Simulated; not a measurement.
Born–Oppenheimer molecular dynamics of C3H7FN2 (13 atoms, charge 0, multiplicity 1). It starts from a relaxed structure.

These are results of RKS PBE0/STO-3G, not measurements.

| Quantity | Value |
| --- | --- |
| ensemble | NVT, Langevin thermostat |
| time step | 0.5 fs |
| steps asked | 249 |
| set temperature | 300 K |
| friction | 0.05 /fs |
| seed | 940790 |

Frames 10 fs apart, positions in Å, forces in eV/Å.

Velocities at 0.0 fs (Å/ps):

```
C -5.90 -0.02 -5.18
N 3.56 0.64 -2.93
C 2.15 -1.86 2.05
C -3.55 5.87 8.90
N 0.99 2.23 2.24
F 2.54 -3.26 -1.73
H 0.68 -9.33 4.30
H 32.68 8.93 3.32
H -19.61 -5.63 -12.84
H 19.56 6.40 15.61
H -34.15 -12.36 4.15
H -14.47 -22.90 -13.09
H -8.79 8.83 -27.98
```

```xyz
13
Properties=species:S:1:pos:R:3:forces:R:3 time_fs=0.0 energy_less_start_eV=0.000 T=277
C -0.442 -1.381 -1.480 -0.01 -0.01 0.00
N 0.246 -0.344 -1.098 0.00 0.02 0.00
C -0.215 0.191 0.287 0.00 0.01 0.00
C 1.007 0.095 1.252 0.01 0.00 0.00
N -0.624 1.639 0.132 0.00 -0.01 0.01
F -1.305 -0.512 0.785 0.00 0.00 0.00
H -1.246 -1.842 -0.878 0.00 0.00 0.00
H -0.222 -1.834 -2.459 0.00 0.00 0.00
H 0.763 0.587 2.202 0.00 0.00 -0.01
H 1.875 0.589 0.798 -0.01 -0.01 0.00
H 1.254 -0.958 1.440 0.00 0.01 0.00
H 0.229 2.098 -0.287 0.01 0.00 0.00
H -1.301 1.639 -0.680 -0.01 0.00 -0.01
13
Properties=species:S:1:pos:R:3:forces:R:3 time_fs=10.0 energy_less_start_eV=0.230 T=174
C -0.449 -1.342 -1.498 -0.21 -1.92 -1.07
N 0.247 -0.341 -1.097 1.10 0.89 0.59
C -0.195 0.211 0.284 -1.21 -0.52 -0.36
C 1.002 0.134 1.286 -0.74 0.62 1.10
N -0.634 1.653 0.120 0.30 0.17 -0.57
F -1.273 -0.562 0.773 0.70 0.78 -0.01
H -1.315 -1.804 -0.980 0.16 0.22 0.16
H -0.102 -1.899 -2.412 -0.46 0.72 0.42
H 0.653 0.619 2.229 0.32 -0.22 -0.60
H 1.965 0.582 1.000 -0.41 0.04 -0.51
H 1.146 -0.912 1.508 0.38 -0.82 0.17
H 0.243 2.024 -0.351 -0.20 0.40 0.18
H -1.314 1.674 -0.710 0.27 -0.36 0.49
13
Properties=species:S:1:pos:R:3:forces:R:3 time_fs=20.0 energy_less_start_eV=0.228 T=217
C -0.439 -1.351 -1.516 0.23 0.97 0.69
N 0.310 -0.349 -1.102 -0.72 -0.44 0.79
C -0.199 0.210 0.304 -0.31 -0.34 -0.47
C 0.995 0.142 1.317 0.24 0.07 -0.82
N -0.644 1.676 0.106 -0.62 -1.03 0.27
F -1.282 -0.588 0.761 0.82 1.36 -0.34
H -1.345 -1.729 -0.953 0.91 0.14 -0.59
H -0.127 -1.782 -2.478 -0.42 -0.32 -0.06
H 0.729 0.667 2.244 0.04 0.01 -0.05
H 1.845 0.651 0.809 -0.26 -0.41 0.60
H 1.244 -0.916 1.539 0.00 0.49 -0.13
H 0.139 2.241 -0.339 0.09 -0.80 0.12
H -1.344 1.578 -0.681 0.02 0.32 -0.01
13
Properties=species:S:1:pos:R:3:forces:R:3 time_fs=30.0 energy_less_start_eV=0.248 T=258
C -0.406 -1.311 -1.509 -1.53 -0.98 0.42
N 0.323 -0.332 -1.069 -0.34 0.41 0.34
C -0.232 0.181 0.325 1.12 0.60 -0.71
C 0.986 0.165 1.307 1.21 -0.70 -0.51
N -0.650 1.646 0.121 2.00 0.17 0.02
F -1.279 -0.592 0.740 -0.67 -0.02 0.51
H -1.264 -1.802 -0.928 1.09 0.80 -0.58
H -0.278 -1.709 -2.524 0.44 -0.04 -0.10
H 0.814 0.700 2.235 -0.50 0.09 0.46
H 1.841 0.656 0.819 -0.24 0.16 -0.17
H 1.358 -0.865 1.512 -0.69 0.43 0.02
H 0.239 2.053 -0.397 -1.87 -0.69 0.77
H -1.408 1.656 -0.608 -0.02 -0.22 -0.47
13
Properties=species:S:1:pos:R:3:forces:R:3 time_fs=40.0 energy_less_start_eV=0.325 T=274
C -0.373 -1.284 -1.478 -0.93 -2.24 -0.21
N 0.346 -0.309 -1.048 0.02 1.03 0.22
C -0.201 0.167 0.308 -1.11 0.48 0.96
C 1.028 0.194 1.280 -1.01 -1.99 -0.79
N -0.670 1.642 0.196 1.90 -0.69 -1.04
F -1.283 -0.618 0.741 0.80 0.52 0.09
H -1.191 -1.787 -0.861 0.77 0.78 -0.78
H -0.108 -1.763 -2.438 -0.12 0.13 0.02
H 0.738 0.679 2.198 0.04 0.39 0.72
H 1.787 0.741 0.731 0.72 0.07 0.21
H 1.301 -0.878 1.453 0.30 1.02 0.08
H 0.258 1.951 -0.284 -1.13 0.62 0.54
H -1.298 1.641 -0.662 -0.24 -0.13 -0.03
13
Properties=species:S:1:pos:R:3:forces:R:3 time_fs=50.0 energy_less_start_eV=0.615 T=259
C -0.299 -1.306 -1.472 -0.31 0.33 -0.38
N 0.399 -0.252 -1.090 -1.35 -1.47 0.11
C -0.193 0.191 0.315 -0.48 0.48 -1.50
C 1.014 0.184 1.207 2.71 -0.78 2.90
N -0.686 1.633 0.223 -3.66 -1.25 -1.01
F -1.268 -0.608 0.750 0.84 0.79 -0.29
H -1.205 -1.636 -0.892 0.78 -0.03 -0.25
H -0.100 -1.856 -2.426 0.14 0.58 0.55
H 0.827 0.734 2.143 -0.44 -0.49 0.16
H 1.792 0.782 0.764 0.51 0.53 -0.97
H 1.563 -0.789 1.460 -1.66 1.05 -0.56
H -0.013 2.265 -0.215 2.10 0.33 -0.40
H -1.403 1.593 -0.614 0.82 -0.07 1.64
13
Properties=species:S:1:pos:R:3:forces:R:3 time_fs=60.0 energy_less_start_eV=0.467 T=184
C -0.246 -1.309 -1.490 0.50 -0.69 -1.37
N 0.421 -0.251 -1.118 -1.38 0.15 0.87
C -0.219 0.241 0.290 0.89 -0.46 0.63
C 1.087 0.178 1.225 -2.37 -1.70 -0.48
N -0.737 1.651 0.268 -2.25 -1.88 0.36
F -1.266 -0.557 0.728 0.34 -0.17 -0.22
H -1.101 -1.717 -0.920 0.00 -0.03 0.05
H 0.043 -1.868 -2.435 -0.26 0.74 1.05
H 0.836 0.579 2.229 0.57 -0.22 -0.48
H 1.769 0.756 0.639 1.33 0.82 0.09
H 1.415 -0.901 1.220 -0.17 1.26 0.47
H 0.053 2.115 -0.142 1.74 1.96 -1.47
H -1.529 1.653 -0.466 1.05 0.21 0.51
13
Properties=species:S:1:pos:R:3:forces:R:3 time_fs=70.0 energy_less_start_eV=0.339 T=209
C -0.250 -1.294 -1.548 0.19 -1.67 -1.24
N 0.359 -0.259 -1.084 -0.01 1.59 0.16
C -0.194 0.249 0.306 0.09 0.10 -1.02
C 1.070 0.180 1.191 0.11 -1.96 3.06
N -0.779 1.662 0.285 -0.81 -0.55 -1.32
F -1.236 -0.552 0.727 -0.04 -0.41 0.46
H -1.046 -1.872 -1.037 -0.10 0.25 0.02
H 0.114 -1.749 -2.529 -0.46 0.68 1.16
H 0.857 0.486 2.253 0.00 0.15 -1.10
H 1.945 0.709 0.848 0.19 0.80 -0.70
H 1.409 -0.890 1.309 -0.54 0.88 -0.48
H -0.070 2.244 -0.207 1.17 0.49 0.02
H -1.490 1.636 -0.532 0.19 -0.35 0.97
13
Properties=species:S:1:pos:R:3:forces:R:3 time_fs=80.0 energy_less_start_eV=0.348 T=307
C -0.238 -1.301 -1.558 -0.32 -0.55 -1.80
N 0.294 -0.215 -1.111 0.75 0.99 0.95
C -0.162 0.235 0.307 -1.50 -0.46 0.35
C 1.051 0.171 1.263 0.26 0.12 0.13
N -0.749 1.665 0.252 0.75 -1.76 0.60
F -1.217 -0.612 0.746 0.87 0.86 -0.15
H -1.075 -1.914 -1.164 0.33 0.16 0.48
H 0.113 -1.594 -2.583 -0.33 -0.06 0.69
H 0.720 0.532 2.278 0.64 -0.45 -0.99
H 1.848 0.808 0.824 -0.31 -0.16 0.56
H 1.422 -0.873 1.270 -0.10 0.41 0.43
H 0.015 2.244 -0.207 -0.44 -0.27 -0.37
H -1.450 1.424 -0.484 -0.58 1.19 -0.88
13
Properties=species:S:1:pos:R:3:forces:R:3 time_fs=90.0 energy_less_start_eV=0.430 T=317
C -0.200 -1.296 -1.554 0.02 -0.59 -0.45
N 0.279 -0.174 -1.101 0.69 -0.31 -0.85
C -0.226 0.198 0.299 1.73 0.52 0.46
C 1.055 0.169 1.308 -0.46 0.49 0.25
N -0.689 1.616 0.213 2.63 1.95 0.72
F -1.185 -0.668 0.723 -1.06 -0.36 0.61
H -0.892 -1.931 -0.954 0.18 0.10 -0.30
H 0.092 -1.683 -2.580 -0.32 0.61 1.12
H 0.801 0.377 2.389 -0.26 0.09 -1.35
H 1.860 0.876 0.997 -0.76 -0.39 -0.02
H 1.466 -0.837 1.299 0.26 -0.51 -0.22
H 0.111 2.099 -0.352 -0.99 -0.79 1.17
H -1.471 1.791 -0.416 -1.67 -0.81 -1.15
13
Properties=species:S:1:pos:R:3:forces:R:3 time_fs=100.0 energy_less_start_eV=0.338 T=245
C -0.164 -1.322 -1.494 -0.56 -0.64 -1.49
N 0.270 -0.175 -1.106 1.42 0.95 -0.69
C -0.211 0.208 0.296 1.25 -0.01 0.26
C 1.019 0.157 1.288 1.09 0.17 -0.23
N -0.685 1.649 0.205 0.81 -0.92 1.93
F -1.147 -0.704 0.699 -1.29 0.07 0.77
H -0.871 -1.867 -0.855 -0.08 -0.66 -0.01
H 0.045 -1.690 -2.548 -0.10 0.34 1.32
H 0.654 0.346 2.321 0.26 -0.23 -0.48
H 1.777 0.930 1.021 -0.76 -0.14 0.16
H 1.595 -0.800 1.217 -0.96 0.41 0.21
H 0.163 2.065 -0.259 -0.53 0.39 -0.49
H -1.469 1.635 -0.461 -0.56 0.26 -1.25
13
Properties=species:S:1:pos:R:3:forces:R:3 time_fs=110.0 energy_less_start_eV=0.395 T=319
C -0.162 -1.402 -1.435 1.73 2.20 -1.05
N 0.305 -0.185 -1.142 -0.52 -2.10 -0.06
C -0.164 0.216 0.289 -1.07 -0.39 -1.13
C 1.007 0.202 1.240 0.97 -0.71 2.26
N -0.710 1.636 0.250 -1.14 0.05 -1.33
F -1.135 -0.710 0.690 -0.17 0.93 0.47
H -0.828 -2.017 -0.839 -0.34 -0.25 0.67
H 0.177 -1.824 -2.399 -0.28 0.07 0.08
H 0.614 0.230 2.293 0.27 0.47 -0.92
H 1.660 1.067 1.051 0.09 -0.32 0.13
H 1.553 -0.758 1.199 0.15 0.41 -0.42
H 0.007 2.189 -0.293 1.11 -0.10 0.66
H -1.354 1.588 -0.601 -0.80 -0.28 0.64
```

Of the whole run (124 fs, mean temperature of the second half 273 K): A run of 0.12 ps of so small a system gives no equilibrium averages. Limits of this set-up: minimal basis.

The run took 11 min on 1 CPU thread of a shared host.
